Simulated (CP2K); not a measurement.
# SiHF (SMILES F[SiH]) at AM1

What is the vertical ionisation energy of SiHF at AM1? 

The calculation is run with CP2K 2026.2.

2 further runs of the same task are left out: 2 that didn't finish.

### Step 1. The system as given

The species is SiHF (3 atoms), meant as a singlet with charge 0. As SMILES, `F[SiH]`. Geometry: relaxed at PBE0-D4/def2-TZVP.

Bond lengths: F1–Si2 1.612 Å, Si2–H3 1.541 Å. Angles: F1–Si2–H3 96.3°.

### Step 2. A single-point energy at AM1

The input, job.inp:

```
&GLOBAL
  PROJECT_NAME job
  RUN_TYPE ENERGY
  PRINT_LEVEL MEDIUM
&END GLOBAL

&FORCE_EVAL
  METHOD Quickstep
  &DFT
    &QS
      METHOD AM1
      EPS_DEFAULT 1.0E-10
      &SE
        &COULOMB
          CUTOFF [angstrom] 50
          RC_RANGE [angstrom] 0
        &END COULOMB
        &EXCHANGE
          CUTOFF [angstrom] 50
          RC_RANGE [angstrom] 0
        &END EXCHANGE
      &END SE
    &END QS
    &POISSON
      PERIODIC NONE
      POISSON_SOLVER ANALYTIC
    &END POISSON
    &SCF
      SCF_GUESS ATOMIC
      EPS_SCF 1.0E-07
      MAX_SCF 80
      ADDED_MOS 2
      &DIAGONALIZATION
        ALGORITHM STANDARD
      &END DIAGONALIZATION
      &MIXING
        METHOD DIRECT_P_MIXING
        ALPHA 0.4
      &END MIXING
    &END SCF
    &PRINT
      &MOMENTS
        PERIODIC F
        REFERENCE COM
        MAX_MOMENT 1
      &END MOMENTS
      &MO ON
        ENERGIES T
        OCCUPATION_NUMBERS T
        NDIGITS 6
        &EACH
          QS_SCF 0
        &END EACH
        ADD_LAST NUMERIC
      &END MO
      &HIRSHFELD OFF
      &END HIRSHFELD
    &END PRINT
  &END DFT
  &SUBSYS
    &CELL
      ABC 12 11.3 11
      PERIODIC NONE
    &END CELL
    &COORD
      F     -1.090200     0.024400    -0.602300
      Si     0.186800     0.629400     0.173800
      H      0.892400    -0.718600     0.415300
    &END COORD
    &TOPOLOGY
      &CENTER_COORDINATES
      &END CENTER_COORDINATES
    &END TOPOLOGY
  &END SUBSYS
&END FORCE_EVAL
```

The run is started by

```sh
OMP_NUM_THREADS=1 cp2k.psmp job.inp > job.out
```

What it wrote:

```text
CP2K| version string:                                       CP2K version 2026.2
[...]
 GLOBAL| Method name                                                        CP2K
[...]
 GLOBAL| Run type                                                         ENERGY
[...]
                             - Atoms:                                          3
[...]
                             - Spherical basis functions:                      9
[...]
 Number of electrons:                                                         12
[...]
     1 P_Mix/Diag. 0.40E+00    0.0     0.83040627       -19.8489509114 -1.98E+01
[...]
    20 DIIS/Diag.  0.20E-07    0.0     0.00000003       -21.3974838170 -1.78E-14
  *** SCF run converged in    20 steps ***
  Core-core repulsion energy [eV]:                            279.17725338017607
  Core Hamiltonian energy [eV]:                              -976.08151198303267
  Two-electron integral energy [eV]:                          229.29822579024787
  Electronic energy [eV]:                                    -861.43239908790872
  Total energy [eV]:                                         -582.25514570773271
  Atomic reference energy [eV]:                               580.46749113036299
  Heat of formation [kcal/mol]:                               -41.22429715454020
[...]
 SE_DIPOLE| Moment [Debye]         -0.25343519      -0.06637669      -0.14804700
 SE_DIPOLE| Derivative [a.u.]       0.00000000       0.00000000       0.00000000
 ENERGY| Total FORCE_EVAL ( QS ) energy [hartree]            -21.397483816959365
[...]
```

It took 1.2 s on 1 thread of Intel Xeon at 2.70GHz, shared host; peak memory 0.19 GiB.

### Step 3. The doublet cation at the same level

The input, molecule.inp:

```
&GLOBAL
   PROJECT_NAME molecule
   RUN_TYPE ENERGY
   PRINT_LEVEL MEDIUM
&END GLOBAL

&FORCE_EVAL
   METHOD Quickstep
   &DFT
      CHARGE 1
      MULTIPLICITY 2
      UKS T
      # Quickstep
      &QS
         METHOD AM1
         EPS_DEFAULT 1.0E-10
         &SE
            &COULOMB
               CUTOFF [angstrom] 50
               RC_RANGE [angstrom] 0
            &END COULOMB
            &EXCHANGE
               CUTOFF [angstrom] 50
               RC_RANGE [angstrom] 0
            &END EXCHANGE
         &END SE
      &END QS
      &POISSON
         PERIODIC NONE
         POISSON_SOLVER ANALYTIC
      &END POISSON
      &SCF
         SCF_GUESS ATOMIC
         EPS_SCF 1.0E-07
         MAX_SCF 80
         ADDED_MOS 2
         &DIAGONALIZATION
            ALGORITHM STANDARD
         &END DIAGONALIZATION
         &MIXING
            METHOD DIRECT_P_MIXING
            ALPHA 0.4
         &END MIXING
      &END SCF
      # extra output
      &PRINT
         &MOMENTS
            PERIODIC F
            REFERENCE COM
            MAX_MOMENT 1
         &END MOMENTS
         &MO ON
            ENERGIES T
            OCCUPATION_NUMBERS T
            NDIGITS 6
            &EACH
               QS_SCF 0
            &END EACH
            ADD_LAST NUMERIC
         &END MO
         &HIRSHFELD OFF
         &END HIRSHFELD
      &END PRINT
   &END DFT
   &SUBSYS
      &CELL
         ABC 12 11.3 11
         PERIODIC NONE
      &END CELL
      &COORD
         F     -1.090200     0.024400    -0.602300
         Si     0.186800     0.629400     0.173800
         H      0.892400    -0.718600     0.415300
      &END COORD
      &TOPOLOGY
         &CENTER_COORDINATES
         &END CENTER_COORDINATES
      &END TOPOLOGY
   &END SUBSYS
&END FORCE_EVAL
```

The run is started by

```sh
OMP_NUM_THREADS=1 cp2k.psmp -i molecule.inp > molecule.out 2>&1
```

What it wrote:

```text
CP2K| version string:                                       CP2K version 2026.2
[...]
 GLOBAL| Method name                                                        CP2K
[...]
 GLOBAL| Run type                                                         ENERGY
[...]
                             - Atoms:                                          3
[...]
                             - Spherical basis functions:                      9
[...]
 Number of electrons:                                                          6
[...]
     1 P_Mix/Diag. 0.40E+00    0.0     0.44750118       -19.2300071148 -1.92E+01
[...]
    30 DIIS/Diag.  0.86E-07    0.0     0.00000009       -21.1062408719 -5.33E-14
  *** SCF run converged in    30 steps ***
  Core-core repulsion energy [eV]:                            279.17725338017607
  Core Hamiltonian energy [eV]:                              -942.30265191537364
  Two-electron integral energy [eV]:                          177.59075280458183
  Electronic energy [eV]:                                    -853.50727551308262
  Total energy [eV]:                                         -574.33002213290661
  Atomic reference energy [eV]:                               580.46749113036299
  Heat of formation [kcal/mol]:                               141.53340859630580
[...]
 SE_DIPOLE| Moment [Debye]         -3.09343770      -2.59294677      -2.00558316
 SE_DIPOLE| Derivative [a.u.]       0.00000000       0.00000000       0.00000000
 ENERGY| Total FORCE_EVAL ( QS ) energy [hartree]            -21.106240871852162
[...]
```

Run time: 1.2 s. Hardware: 1 thread of Intel Xeon at 2.70GHz, shared host; peak memory 0.18 GiB.

### Step 4. Summary of results

At AM1:

| quantity | value |
| --- | --- |
| singlet SiHF: total energy | -21.39748 Eh |
| singlet SiHF: dipole moment | 0.30 D |
| singlet SiHF: HOMO energy | -8.03 eV |
| singlet SiHF: LUMO energy | -0.90 eV |
| singlet SiHF: HOMO–LUMO gap | 7.12 eV |
| singlet SiHF: heat of formation | -41.2 kcal/mol |
| doublet cation: total energy | -21.10624 Eh |
| doublet cation: HOMO energy (highest over α and β) | -16.63 eV |
| doublet cation: LUMO energy (lowest over α and β) | -8.15 eV |
| doublet cation: heat of formation | 141.5 kcal/mol |
| vertical ionisation energy (to the doublet cation) | 7.925 eV |

In words: Removing an electron at fixed nuclei costs 7.93 eV (765 kJ/mol).
